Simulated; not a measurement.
Computed with an electronic-structure code on PBE0-D4/def2-TZVP structures; ΔE is electronic, products minus reactants. CCSD(T)/CBS adds triple-zeta CCSD(T) − MP2 to the extrapolated MP2 energy (def2 sets, frozen cores). This one scheme is used for every species. Functionals use def2-TZVPP. B3LYP here is the variant with VWN-RPA as its local correlation; programs differ in this. One conformer a species, not always the lowest.

Reaction (substitution at a C–C bond): `C=CC=S` + `CNC` → `C=CN(C)C` + `C=S`

`C=CC=S`:

Cartesian coordinates in Å:
```
C -1.176 -0.314 0.353
C -0.203 0.186 -0.414
C 1.181 0.143 -0.012
S 2.421 0.722 -0.874
H -0.954 -0.773 1.311
H -2.215 -0.281 0.050
H -0.420 0.645 -1.373
H 1.365 -0.327 0.959
```

`CNC`:

Z-matrix (Å, degrees):
```
C
N 1 1.445
H 1 1.094 2 109.4
H 1 1.092 2 110.0 3 117.9
H 1 1.104 2 114.0 3 -120.2
C 2 1.445 1 112.8 3 65.3
H 2 1.011 1 109.8 3 -171.9
H 6 1.104 2 114.0 1 54.9
H 6 1.094 2 109.4 1 -65.3
H 6 1.092 2 110.0 1 176.8
```

`C=CN(C)C`:

Z-matrix (Å, degrees):
```
C
N 1 1.436
H 1 1.091 2 109.4
H 1 1.092 2 109.9 3 -118.8
H 1 1.101 2 112.6 3 120.7
C 2 1.373 1 117.9 3 172.8
C 2 1.440 1 115.9 3 -40.2
C 6 1.338 2 127.5 1 -6.0
H 6 1.087 2 113.0 1 175.8
H 7 1.093 2 110.0 1 55.2
H 7 1.101 2 112.9 1 -65.7
H 7 1.091 2 109.6 1 173.9
H 8 1.081 6 119.4 2 -175.5
H 8 1.082 6 123.1 2 3.4
```

`C=S`:

Cartesian coordinates in Å:
```
C 0.079 -0.069 -0.030
S -1.081 0.938 0.415
H 0.062 -1.127 0.231
H 0.940 0.259 -0.615
```

Is it downhill or uphill in electronic energy at CCSD(T)/CBS, and by how much? (Estimate.)

The calculation gave: Uphill: ΔE = +0.32 eV.

What do these levels give: revPBE-D4, PBE0-D4, r2SCANh-D4, B2PLYP, BLYP, PBE0, B3LYP, r2SCANh, CAM-B3LYP, MP2/def2-QZVPP, HF/CBS(def2), MP2/CBS(def2)? (Estimate.)

The program gave: revPBE-D4 0.31, PBE0-D4 0.32, r2SCANh-D4 0.34, B2PLYP 0.34, BLYP 0.39, PBE0 0.35, B3LYP 0.37, r2SCANh 0.35, CAM-B3LYP 0.30, MP2/def2-QZVPP 0.31, HF/CBS(def2) 0.39, MP2/CBS(def2) 0.32 eV.

What do rigid-rotor, harmonic-oscillator terms from PBE0-D4/def2-TZVP frequencies (298.15 K, 1 bar) make of the CCSD(T)/CBS value? (Best estimate.)

The calculation gave: ΔZPE = -0.05 eV, ΔH = +0.28 eV, ΔS = -10 J/(mol·K), ΔG = +0.31 eV.

Largest T1 diagnostic among the species: 0.016.

The D4 term adds −0.05 eV with B3LYP and −0.03 eV with PBE0; it sums over pairs of atoms, weighted by their polarisabilities, and B3LYP, whose exchange is more repulsive, gets the larger term. Leaving LDA and LC-ωPBE aside and taking each functional with its dispersion term where it has one, the values, not all of them listed here, spread over 0.13 eV, from ωB97X-V to B97M-V. LDA lies −0.13 eV from PBE without D4. At CCSD(T), def2-SVP lies −0.06 eV from the extrapolated value and def2-TZVPP −0.02 eV.

Wall times of runs on species here (4 to 14 atoms): LC-wPBE/def2-TZVPP single point (2 runs), 0.75 to 2.5 s each on 2 threads; CCSD(T)/def2-SVP single point (4 runs), 0.3 to 7.5 s each on 2 to 4 threads; r2SCANh-D4/def2-TZVPP single point (4 runs), 1.3 to 4.9 s each on 2 to 4 threads; B97M-V/def2-TZVPP single point (4 runs), 2.3 to 10 s each on 2 to 4 threads; MP2/def2-QZVPP single point (3 runs), 12 to 30 s each on 2 to 4 threads; PBE0-D4/def2-TZVP vibrational analysis (4 runs), 12 s to 3.2 min each on 2 to 4 threads. The processor was Arm Neoverse V1 (where recorded). Some hosts were shared, and the program was a development build.
